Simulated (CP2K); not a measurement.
# C2H4Si (ethynylsilane): PBE/DZVP-MOLOPT-SR-GTH (core potential)

What is the vertical singlet–triplet gap of C2H4Si (ethynylsilane) at PBE/DZVP-MOLOPT-SR-GTH (core potential)? 

Program for the calculation: CP2K 2026.2.

1 further run of the same task is left out (set aside as unsound or not needed).

## Step 1: The structure to begin with

The species is C2H4Si (7 atoms), meant as a singlet with charge 0. As SMILES, `C#C[SiH3]`. Geometry: relaxed at PBE0-D4/def2-TZVP.

Bond lengths: C1–C2 1.206 Å, C2–Si3 1.823 Å, C1–H4 1.066 Å, Si3–H5 1.483 Å, Si3–H6 1.483 Å, Si3–H7 1.483 Å. Angles: C1–C2–Si3 180.0°, C2–C1–H4 180.0°, C2–Si3–H5 109.3°, C2–Si3–H6 109.3°, C2–Si3–H7 109.3°, H5–Si3–H6 109.6°, H5–Si3–H7 109.6°, H6–Si3–H7 109.6°.

## Step 2: A single-point energy at PBE/DZVP-MOLOPT-SR-GTH (core potential)

File molecule.xyz:

```xyz
7

C     -0.580700    -1.871400     0.172200
C     -0.218500    -0.726500     0.062400
Si     0.329800     1.004300    -0.103800
H     -0.901000    -2.883500     0.269300
H     -0.094500     1.528300    -1.425000
H     -0.281700     1.818100     0.974900
H      1.807900     1.062900     0.004400
```

File job.inp:

```
&GLOBAL
 PROJECT_NAME job
 RUN_TYPE ENERGY
 PRINT_LEVEL MEDIUM
&END GLOBAL

&FORCE_EVAL
 METHOD Quickstep
 &DFT
  BASIS_SET_FILE_NAME BASIS_MOLOPT
  POTENTIAL_FILE_NAME GTH_POTENTIALS
  CHARGE 0
  MULTIPLICITY 1
  # Quickstep
  &QS
   METHOD GPW
   EPS_DEFAULT 1.0E-10
  &END QS
  # plane-wave cutoff in Ry
  &MGRID
   CUTOFF 400
   REL_CUTOFF 50
   NGRIDS 4
  &END MGRID
  # isolated system
  &POISSON
   PERIODIC NONE
   POISSON_SOLVER MULTIPOLE
  &END POISSON
  # self-consistent field
  &SCF
   SCF_GUESS ATOMIC
   EPS_SCF 1.0E-06
   MAX_SCF 30
   &OT ON
    MINIMIZER DIIS
    PRECONDITIONER FULL_ALL
   &END OT
   &OUTER_SCF
    EPS_SCF 1.0E-06
    MAX_SCF 10
   &END OUTER_SCF
  &END SCF
  # exchange and correlation
  &XC
   &XC_FUNCTIONAL PBE
   &END XC_FUNCTIONAL
  &END XC
  # extra output
  &PRINT
   &MOMENTS
    PERIODIC F
    REFERENCE COM
    MAX_MOMENT 1
   &END MOMENTS
   &MO_CUBES
    NLUMO 3
    NHOMO -1
    WRITE_CUBE F
   &END MO_CUBES
   &HIRSHFELD OFF
   &END HIRSHFELD
  &END PRINT
 &END DFT
 # structure
 &SUBSYS
  # box in angstrom
  &CELL
   ABC [angstrom] 9.7 11.7 9.4
   PERIODIC NONE
  &END CELL
  &TOPOLOGY
   COORD_FILE_NAME molecule.xyz
   COORD_FILE_FORMAT XYZ
   &CENTER_COORDINATES
   &END CENTER_COORDINATES
  &END TOPOLOGY
  &KIND C
   BASIS_SET DZVP-MOLOPT-SR-GTH-q4
   POTENTIAL GTH-PBE-q4
  &END KIND
  &KIND Si
   BASIS_SET DZVP-MOLOPT-SR-GTH-q4
   POTENTIAL GTH-PBE-q4
  &END KIND
  &KIND H
   BASIS_SET DZVP-MOLOPT-SR-GTH-q1
   POTENTIAL GTH-PBE-q1
  &END KIND
 &END SUBSYS
&END FORCE_EVAL
```

Launch:

```
$ OMP_NUM_THREADS=1 cp2k.psmp job.inp > job.out
```

What it wrote:

```text
CP2K| version string:                                       CP2K version 2026.2
[...]
 GLOBAL| Method name                                                        CP2K
[...]
 GLOBAL| Run type                                                         ENERGY
[...]
 DFT| Spin restricted Kohn-Sham (RKS) calculation                            RKS
 DFT| Multiplicity                                                             1
[...]
 DFT| Charge                                                                   0
[...]
 FUNCTIONAL| PBE:
 QS| Method:                                                                 GPW
[...]
 QS| Density cutoff [a.u.]:                                                200.0
[...]
 QS| Relative density cutoff [a.u.]:                                        25.0
[...]
                             - Atoms:                                          7
[...]
                             - Spherical basis functions:                     59
[...]
 Number of electrons:                                                         16
[...]
     1 OT DIIS     0.15E+00    0.9     0.23202147       -15.6237289063 -1.56E+01
[...]
    26 OT DIIS     0.15E+00    1.0     0.00000078       -17.5743510958 -2.58E-11
  *** SCF run converged in    26 steps ***
[...]
  Overlap energy of the core charge distribution:               0.00001418629393
  Self energy of the core charge distribution:                -42.56990411714902
  Core Hamiltonian energy:                                     12.35670871717790
  Hartree energy:                                              18.63300843149243
  Exchange-correlation energy:                                 -5.99417831363295
  Total energy:                                               -17.57435109581771
[...]
                     Mulliken Population Analysis
 #  Atom  Element  Kind  Atomic population                           Net charge
       1     C        1          3.969904                              0.030096
       2     C        1          4.070019                             -0.070019
       3     Si       2          4.162211                             -0.162211
       4     H        3          0.971600                              0.028400
       5     H        3          0.942082                              0.057918
       6     H        3          0.942339                              0.057661
       7     H        3          0.941845                              0.058155
 # Total charge                             16.000000                  0.000000
[...]
  Dipole moment [Debye]
    X= -0.1076839E+00 Y= -0.3625067E+00 Z=  0.3301393E-01  Total=      0.3796010
[...]
 HOMO - LUMO gap [eV] :    6.142078
 ENERGY| Total FORCE_EVAL ( QS ) energy [hartree]            -17.574351095817711
[...]
```

It took 26 s on 1 thread of AMD EPYC 9R45 (Zen 5), shared host; peak memory 0.89 GiB.

## Step 3: The triplet

File qs.inp:

```
&GLOBAL
   PROJECT qs
   RUN_TYPE ENERGY
   PRINT_LEVEL MEDIUM
&END GLOBAL

&FORCE_EVAL
   METHOD QS
   &DFT
      BASIS_SET_FILE_NAME BASIS_MOLOPT
      POTENTIAL_FILE_NAME GTH_POTENTIALS
      CHARGE 0
      MULTIPLICITY 3
      UKS T
      &QS
         METHOD GPW
         EPS_DEFAULT 1.0E-10
      &END QS
      &MGRID
         CUTOFF 400
         REL_CUTOFF 50
         NGRIDS 4
      &END MGRID
      &POISSON
         PERIODIC NONE
         POISSON_SOLVER MULTIPOLE
      &END POISSON
      &SCF
         SCF_GUESS ATOMIC
         EPS_SCF 1.0E-06
         MAX_SCF 40
         &OT ON
            MINIMIZER DIIS
            PRECONDITIONER FULL_SINGLE_INVERSE
         &END OT
         &OUTER_SCF
            EPS_SCF 1.0E-06
            MAX_SCF 8
         &END OUTER_SCF
      &END SCF
      ! exchange and correlation
      &XC
         &XC_FUNCTIONAL PBE
         &END XC_FUNCTIONAL
      &END XC
      ! extra output
      &PRINT
         &MOMENTS
            PERIODIC F
            REFERENCE COM
            MAX_MOMENT 1
         &END MOMENTS
         &MO_CUBES
            NLUMO 3
            NHOMO -1
            WRITE_CUBE F
         &END MO_CUBES
         &HIRSHFELD OFF
         &END HIRSHFELD
      &END PRINT
   &END DFT
   &SUBSYS
      ! box in angstrom
      &CELL
         ABC [angstrom] 9.7 11.7 9.4
         PERIODIC NONE
      &END CELL
      &COORD
         C      3.815850     4.511300     5.097250
         C      4.178050     5.656200     4.987450
         Si     4.726350     7.387000     4.821250
         H      3.495550     3.499200     5.194350
         H      4.302050     7.911000     3.500050
         H      4.114850     8.200800     5.899950
         H      6.204450     7.445600     4.929450
      &END COORD
      &KIND C
         BASIS_SET DZVP-MOLOPT-SR-GTH-q4
         POTENTIAL GTH-PBE-q4
      &END KIND
      &KIND Si
         BASIS_SET DZVP-MOLOPT-SR-GTH-q4
         POTENTIAL GTH-PBE-q4
      &END KIND
      &KIND H
         BASIS_SET DZVP-MOLOPT-SR-GTH-q1
         POTENTIAL GTH-PBE-q1
      &END KIND
   &END SUBSYS
&END FORCE_EVAL
```

Launch:

```
$ OMP_NUM_THREADS=1 cp2k.psmp -i qs.inp -o qs.out
```

What it wrote:

```text
CP2K| version string:                                       CP2K version 2026.2
[...]
 GLOBAL| Method name                                                        CP2K
[...]
 GLOBAL| Run type                                                         ENERGY
[...]
 DFT| Spin unrestricted (spin-polarized) Kohn-Sham calculation               UKS
 DFT| Multiplicity                                                             3
[...]
 DFT| Charge                                                                   0
[...]
 FUNCTIONAL| PBE:
 QS| Method:                                                                 GPW
[...]
 QS| Density cutoff [a.u.]:                                                200.0
[...]
 QS| Relative density cutoff [a.u.]:                                        25.0
[...]
                             - Atoms:                                          7
[...]
                             - Spherical basis functions:                     59
[...]
 Number of electrons:                                                          9
[...]
     1 OT DIIS     0.80E-01    1.5     0.09513364       -15.6298282999 -1.56E+01
[...]
     7 OT DIIS     0.80E-01    1.6     0.00000094       -17.3872559812 -5.08E-10
  *** SCF run converged in     7 steps ***
[...]
  Overlap energy of the core charge distribution:               0.00001418629393
  Self energy of the core charge distribution:                -42.56990411714902
  Core Hamiltonian energy:                                     12.63434519726681
  Hartree energy:                                              18.58518493780981
  Exchange-correlation energy:                                 -6.03689618542238
  Total energy:                                               -17.38725598120084
[...]
                     Mulliken Population Analysis
 #  Atom  Element  Kind  Atomic population (alpha,beta) Net charge  Spin moment
       1     C        1         2.454865     1.497091     0.048044     0.957774
       2     C        1         2.427324     1.607313    -0.034636     0.820011
       3     Si       2         2.159954     2.054731    -0.214685     0.105222
       4     H        3         0.484697     0.481844     0.033460     0.002853
       5     H        3         0.501504     0.443110     0.055386     0.058395
       6     H        3         0.502846     0.442135     0.055018     0.060711
       7     H        3         0.468810     0.473776     0.057414    -0.004966
 # Total charge and spin        9.000000     7.000000    -0.000000     2.000000
[...]
  Dipole moment [Debye]
    X= -0.3027371E+00 Y= -0.7905621E+00 Z=  0.7072751E-01  Total=      0.8494943
[...]
 HOMO - LUMO gap [eV] :    1.297659
 ENERGY| Total FORCE_EVAL ( QS ) energy [hartree]            -17.387255981200845
[...]
```

It took 79 s on 1 thread of AMD EPYC 9R45 (Zen 5), shared host; peak memory 1.1 GiB.

## Step 4: Summary of results

Level: PBE/DZVP-MOLOPT-SR-GTH (core potential).

| quantity | value |
| --- | --- |
| singlet: total energy | -17.57435 Eh |
| singlet: dipole moment | 0.38 D |
| singlet: HOMO energy | -6.95 eV |
| singlet: LUMO energy | -0.81 eV |
| singlet: HOMO–LUMO gap | 6.14 eV |
| triplet: total energy | -17.38726 Eh |
| triplet: dipole moment | 0.85 D |
| triplet: HOMO energy (highest over α and β) | -2.06 eV |
| triplet: ⟨S²⟩ | 2.006 |
| vertical energy of the triplet above the singlet | 5.091 eV |

What this shows: At this shape the triplet lies 5.09 eV (117 kcal/mol) above the singlet.
